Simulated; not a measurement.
Born–Oppenheimer molecular dynamics of CH5ClSi (8 atoms, charge 0, multiplicity 1). It starts at the highest image of a converged band. Of that band: Neighbouring images differ by up to 1.6 eV, so the band resolves the path poorly. A vibrational analysis at the climbing image gives one clearly imaginary mode, 1361i cm⁻¹: a first-order saddle point.

All numbers below come from an electronic-structure code, RKS CAM-B3LYP/6-31G*.

* ensemble: NVE (velocity Verlet)
* time step: 0.5 fs
* steps asked: 200
* starting velocities drawn for: 300 K
* seed: 4711

Frames 1 fs apart, positions in Å.

Velocities at 55 fs (Å/ps):

```
Si 1.66 3.29 0.95
Cl 0.51 -4.70 -0.62
H -93.97 -34.90 -23.79
C 6.40 9.96 12.27
H 3.05 -97.92 -44.33
H -28.28 53.73 30.37
H -9.45 16.50 -61.05
H -11.75 17.30 -52.14
```

```xyz
8
Properties=species:S:1:pos:R:3 time_fs=55 energy_less_start_eV=-1.790 T=2606
Si -0.374 -1.074 -0.527
Cl 1.394 -2.092 -0.211
H -1.415 -0.497 -1.536
C 0.054 0.814 0.176
H -1.486 -1.533 0.474
H 0.539 0.778 1.144
H -0.914 1.367 0.289
H 0.758 1.548 -0.336
8
Properties=species:S:1:pos:R:3 time_fs=56 energy_less_start_eV=-1.761 T=2570
Si -0.372 -1.070 -0.525
Cl 1.394 -2.097 -0.212
H -1.502 -0.538 -1.563
C 0.061 0.824 0.188
H -1.476 -1.632 0.427
H 0.510 0.830 1.177
H -0.921 1.381 0.228
H 0.742 1.559 -0.389
8
Properties=species:S:1:pos:R:3 time_fs=57 energy_less_start_eV=-1.710 T=2504
Si -0.372 -1.065 -0.523
Cl 1.395 -2.102 -0.213
H -1.569 -0.593 -1.591
C 0.067 0.835 0.199
H -1.454 -1.731 0.375
H 0.479 0.878 1.214
H -0.920 1.388 0.168
H 0.718 1.554 -0.439
8
Properties=species:S:1:pos:R:3 time_fs=58 energy_less_start_eV=-1.658 T=2437
Si -0.372 -1.058 -0.520
Cl 1.395 -2.106 -0.214
H -1.615 -0.657 -1.618
C 0.073 0.845 0.208
H -1.420 -1.828 0.320
H 0.447 0.924 1.249
H -0.913 1.388 0.111
H 0.686 1.533 -0.484
8
Properties=species:S:1:pos:R:3 time_fs=59 energy_less_start_eV=-1.608 T=2373
Si -0.374 -1.051 -0.517
Cl 1.395 -2.111 -0.216
H -1.636 -0.730 -1.641
C 0.077 0.856 0.216
H -1.376 -1.920 0.263
H 0.413 0.966 1.278
H -0.900 1.381 0.060
H 0.652 1.497 -0.519
8
Properties=species:S:1:pos:R:3 time_fs=60 energy_less_start_eV=-1.553 T=2302
Si -0.376 -1.042 -0.513
Cl 1.396 -2.116 -0.218
H -1.631 -0.808 -1.659
C 0.081 0.866 0.223
H -1.323 -2.006 0.207
H 0.379 1.006 1.297
H -0.885 1.369 0.015
H 0.621 1.450 -0.547
8
Properties=species:S:1:pos:R:3 time_fs=61 energy_less_start_eV=-1.493 T=2224
Si -0.379 -1.033 -0.509
Cl 1.396 -2.121 -0.220
H -1.601 -0.888 -1.671
C 0.084 0.876 0.229
H -1.264 -2.085 0.153
H 0.344 1.042 1.304
H -0.872 1.354 -0.020
H 0.598 1.396 -0.568
8
Properties=species:S:1:pos:R:3 time_fs=62 energy_less_start_eV=-1.444 T=2161
Si -0.382 -1.024 -0.504
Cl 1.396 -2.126 -0.222
H -1.546 -0.967 -1.678
C 0.084 0.884 0.233
H -1.202 -2.155 0.104
H 0.311 1.075 1.300
H -0.864 1.339 -0.048
H 0.590 1.341 -0.586
8
Properties=species:S:1:pos:R:3 time_fs=63 energy_less_start_eV=-1.423 T=2134
Si -0.386 -1.014 -0.499
Cl 1.396 -2.131 -0.225
H -1.469 -1.042 -1.679
C 0.082 0.890 0.237
H -1.138 -2.214 0.061
H 0.282 1.105 1.287
H -0.863 1.327 -0.067
H 0.600 1.289 -0.604
8
Properties=species:S:1:pos:R:3 time_fs=64 energy_less_start_eV=-1.412 T=2120
Si -0.390 -1.005 -0.493
Cl 1.396 -2.136 -0.227
H -1.374 -1.109 -1.678
C 0.078 0.894 0.239
H -1.076 -2.262 0.026
H 0.258 1.132 1.270
H -0.871 1.319 -0.078
H 0.628 1.241 -0.622
8
Properties=species:S:1:pos:R:3 time_fs=65 energy_less_start_eV=-1.380 T=2078
Si -0.394 -0.996 -0.487
Cl 1.397 -2.140 -0.230
H -1.265 -1.167 -1.679
C 0.071 0.896 0.238
H -1.019 -2.299 0.001
H 0.241 1.157 1.255
H -0.885 1.317 -0.084
H 0.671 1.196 -0.635
8
Properties=species:S:1:pos:R:3 time_fs=66 energy_less_start_eV=-1.329 T=2014
Si -0.397 -0.987 -0.480
Cl 1.397 -2.145 -0.234
H -1.149 -1.213 -1.688
C 0.062 0.896 0.235
H -0.968 -2.322 -0.015
H 0.233 1.180 1.246
H -0.903 1.320 -0.085
H 0.722 1.154 -0.638
```

Of the whole run (100 fs, mean temperature of the second half 2364 K): The conserved energy stayed within 0.43 meV per atom of its start (net change 0.12 meV per atom), so the integration is sound. The kinetic energy rose, since the run started high on the potential surface and went downhill. A run of 0.1 ps of so small a system gives no equilibrium averages. The orbitals stay closed-shell, which can raise the energy where a bond breaks towards radicals; this wasn't checked here.

Time of the run: 3.3 min on 2 threads of Intel(R) Xeon(R) 6975P-C (Granite Rapids), on a shared host, peak memory 0.15 GiB.
